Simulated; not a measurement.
Molecule: trihydroxy(propan-2-yl)silane, C3H10O3Si, net charge 0, singlet state. SMILES: CC(C)[Si](O)(O)O
Structure (B3LYP-D3(BJ)/def2-TZVP minimum search):
```xyz
17

C     -1.1894     1.7328    -0.8032
C     -1.1859     0.3339    -0.1699
C     -1.8312    -0.6961    -1.1083
Si     0.5281    -0.1845     0.3602
O      1.4106    -0.2422    -1.0338
O      1.1964     0.8307     1.4665
O      0.5495    -1.6194     1.1613
H     -0.5813     1.7544    -1.7100
H     -0.8002     2.4909    -0.1194
H     -2.2043     2.0336    -1.0770
H     -1.7777     0.3747     0.7522
H     -2.8450    -0.3917    -1.3821
H     -1.2560    -0.8010    -2.0305
H     -1.9040    -1.6824    -0.6437
H      2.3324    -0.5053    -0.9665
H      1.3801     1.7294     1.1855
H      0.2494    -2.3958     0.6841
```


Wanted: enthalpy of formation at 298 K (from the atomisation energy, B3LYP-D3(BJ)/def2-TZVP harmonic zero-point and thermal terms from the program, and the atoms' enthalpies of formation in the G2/97 table, which holds older values for B and Si; no spin-orbit terms, and no core term in the frozen-core levels), in kcal/mol. Correlated levels leave the core frozen unless marked. UHF or UKS for open shells. Spin-orbit coupling is left out. No relativistic terms. The coupled-cluster limit lacks core correlation, which all-electron functionals hold. CBS(X,Y): correlation extrapolated as X^-3; Hartree-Fock from the larger set. The bracket is a focal-point correction in the basis named.

```tsv
level	program	enthalpy of formation at 298 K (kcal/mol)
HF/aug-cc-pV(D+d)Z	unnamed code	209.0
PBE-D3(BJ)/def2-TZVPD	unnamed code + dftd3	-273.9
BLYP/def2-TZVPD	unnamed code	-222.1
B3LYP-D3(BJ)/def2-TZVPD	unnamed code + dftd3	-247.2
PBE0-D3(BJ)/def2-TZVP	unnamed code + dftd3	-245.9
HSE06-D3(BJ)/def2-TZVPD	unnamed code + dftd3	-246.7
CAM-B3LYP-D4/def2-TZVPD	unnamed code + dftd4	-257.4
CAM-B3LYP/def2-TZVPD	unnamed code	-249.3
B2GP-PLYP/def2-TZVPD	unnamed code	-227.4
RI-MP2/CBS(cc-pV(T+d)Z,cc-pV(Q+d)Z)	unnamed code	-291.6
CCSD/STO-3G	unnamed code	-119.4
CCSD/cc-pV(D+d)Z	unnamed code	-102.0
CCSD(T)/aug-cc-pV(D+d)Z	unnamed code	-147.2
CCSD(T)/cc-pVTZ	unnamed code	-210.9
RI-MP2/CBS(aug-cc-pV(T+d)Z,aug-cc-pV(Q+d)Z)+[CCSD(T)-MP2]/aug-cc-pV(T+d)Z	unnamed code	-260.9
```
